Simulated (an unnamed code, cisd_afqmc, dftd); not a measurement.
System: C₂H₄O₂, charge 0, singlet. C2H4O2 (SMILES CC(=O)O).
B3LYP-D3(BJ)/def2-TZVP minimum from the unnamed code:
```
C
O 1 1.2025
O 1 1.3558 2 122.39
H 3 0.9701 1 106.86 2 -0.03
C 1 1.5012 2 126.08 3 -179.94
H 5 1.0858 1 109.58 2 -0.86
H 5 1.0907 6 110.18 1 120.98
H 5 1.0909 6 110.09 7 118.23
```

Quantity: atomisation energy (electronic, to ground-state atoms), in kcal/mol. Open shells are spin-unrestricted; no spin-orbit coupling. Cores are frozen in correlated methods. Rows without X2C or -DK are non-relativistic. AFQMC/CISD: phaseless, guided by CISD from CCSD amplitudes; bars are statistical, one sigma. Outlying blocks are dropped, and bars are widened where a walk drifts. Over all cases where full CI ran beside it in this data, AFQMC minus full CI had a median of +0.1 mEh and passed +0.4 mEh in a tenth of the cases. CBS(X,Y): correlation extrapolated as X^-3, Hartree-Fock from the larger set. A bracket is a step between two methods taken in the basis named. Functionals run without relativity, which enters their misses. Double hybrids freeze cores in their MP2 part. '+ core + X2C': CCSD(T) terms for core correlation (cc-pwCVTZ) and scalar relativity (cc-pVTZ-DK). For partners of very few electrons the exact lower level stands in for a higher one.

```
level                                                                                   program  atomisation energy (kcal/mol)  difference against the last row
--------------------------------------------------------------------------  -------------------  -----------------------------  -------------------------------
PBE-D4/def2-TZVPD                                                               unnamed + dftd4                          829.1                             24.4
B3LYP/def2-TZVPD                                                                        unnamed                          796.7                             -8.0
PBE0-D3(BJ)/def2-TZVPD                                                          unnamed + dftd3                          804.8                              0.1
wB97M-V/def2-TZVPD                                                                      unnamed                          803.9                             -0.8
B2PLYP-D3(BJ)/def2-TZVPD                                                        unnamed + dftd3                          795.3                             -9.4
B2GP-PLYP-D4/def2-TZVPD                                                         unnamed + dftd4                          791.4                            -13.3
CCSD/cc-pVTZ                                                                            unnamed                          765.6                            -39.1
CCSDT(Q)/cc-pVDZ                                                                        unnamed                          740.7                            -64.0
AFQMC/CISD/cc-pVTZ                                                                   cisd_afqmc                    780.9 ± 0.3                            -23.8
CCSD(T)/CBS(cc-pVTZ,cc-pVQZ) + [AFQMC/CISD - CCSD(T)]/cc-pVTZ + core + X2C  unnamed + cisd_afqmc                    804.2 ± 0.3                             -0.5
CCSD(T)/CBS(cc-pVTZ,cc-pVQZ) + [CCSDT(Q) - CCSD(T)]/cc-pVDZ + core + X2C                unnamed                          804.7                              0.0
```
